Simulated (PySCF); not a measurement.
Gas-phase reaction: CH₃SiF₃ + 2 Si₂H₅ = 5 SiH₂ + 2 F + CH₃F

Energies from PySCF, thermal terms from the rigid-rotor harmonic-oscillator model, ideal gas at 1 bar. † marks an energy on the PBE0/def2-TZVP geometry and frequencies; other levels use their own. MP2 freezes the core. 6-31G* has spherical d functions here. Open shells (unrestricted): Si₂H₅ (multiplicity 2), F (multiplicity 2, electronic degeneracy 6); the rest are closed-shell singlets. Spin-orbit splitting is ignored; it lowers the true energy and changes the entropy of F. B3LYP is the form with VWN-RPA correlation. Si₂H₅: computed as isolated molecules; such fragments, hydroxides, amides, oligomers or adducts are transient or little studied in the gas. MP2 isn't extrapolated to the basis-set limit; its ΔH°(298 K) is 2059.8 kJ in def2-SVP and 2181.5 kJ in def2-TZVPP. The harmonic model lacks anharmonicity and excited electronic states, which grow with temperature; levels with a mode under 35 cm⁻¹ are left out. Internal rotation in CH₃SiF₃, Si₂H₅ is treated as a harmonic vibration of one conformer, which makes the entropy rough.

```tsv
level	ΔE electronic, kJ	ΔH°(298 K), kJ	ΔS°(298 K), J/K	ΔG°(2000 K), kJ
B3LYP/def2-TZVP†	2059	2010	682	712
HF/6-31G*	1813	1762	690	439
HF/def2-TZVP†	1865	1816	682	517
M06-2X/def2-TZVP†	2131	2081	682	783
MP2/def2-TZVPP†	2231	2182	682	883
PBE0/def2-TZVP	2163	2113	682	815
```
ΔH° is lowest at HF/6-31G* and highest at MP2/def2-TZVPP†. No reference value is set beside these.
